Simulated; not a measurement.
PBE against CCSD(T) for BF. Each level is taken at its own relaxed geometries (where no basis is named, def2-TZVP; correlated levels with the program's default frozen cores; DFT functionals carry a dispersion term only where D3 is named; B3LYP without a tag has the VWN-RPA local term).

The structure compared is the lowest at CCSD(T) among those that both levels reach and that pass the checks made (modes over 15 cm⁻¹, clear bonding, no singlet with degenerate open orbitals and, where defined, T1 under 0.022 for singlets or 0.03 for open shells and <S²> within 0.1 of the pure value). Its geometry at CCSD(T):

```xyz
2

B     -0.3381    -0.2807    -0.4602
F      0.3381     0.2807     0.4602
```
Charge 0, spin multiplicity 1.

| quantity | B3LYP/6-31G* | PBE | r2SCAN | B3LYP (VWN5) | PBE0 | MP2/6-31G* | CCSD(T) |
|---|---|---|---|---|---|---|---|
| triplet above singlet (kcal/mol) | 79.9 | ___ | 69.6 | 78.8 | 73.8 | 76.3 | 83.1 |
| mean F–B bond of the singlet (Å) | 1.274 | ___ | 1.267 | 1.265 | 1.263 | 1.281 | 1.273 |
| highest mode of the singlet (cm⁻¹) | 1409 | ___ | 1408 | 1411 | 1424 | 1410 | 1404 |

Problem. Estimate the withheld PBE values from the levels shown.

Solution. 
- triplet above singlet (kcal/mol), PBE: 74.7
- mean F–B bond of the singlet (Å), PBE: 1.276
- highest mode of the singlet (cm⁻¹), PBE: 1363

PBE − CCSD(T): triplet above singlet (kcal/mol) -8.4; mean F–B bond of the singlet (Å) +0.003; highest mode of the singlet (cm⁻¹) -42.

Energy differences are electronic, without zero-point terms. Open shells are unrestricted. Singlets are restricted at MP2/6-31G*. Singlets are unrestricted at B3LYP/6-31G*, PBE, r2SCAN, B3LYP (VWN5), PBE0, CCSD(T). CCSD(T) started from a stationary point reached with PBE0/def2-TZVP. Multiplicity 5 is left out (unconverged or unlike at the two levels, or too high above the lowest end found). The multiplicity alone is fixed; the levels may sit in different spatial states. 

CCSD(T) is a level with limits of its own, so these are differences from it and not errors. Differences are taken before rounding.
Like structures have the same bonds, angles within 12° and torsions within 30°; open shells and d-metal species must also agree within 0.045 Å and 12 % in the top mode, and such a diatomic may not be both longer by over 0.015 Å and stiffer by over 3 % at one level, to screen out the grossest mismatches of electronic state.
Bonds are judged by distance (1.2 times the sum of covalent radii, 1.32 for bridging hydrogen, 1.5 where pieces are held stiffly; atoms across a flat four-ring of two O, N, S or halogen bridges, and doubly bridged s-block atoms, are not joined).
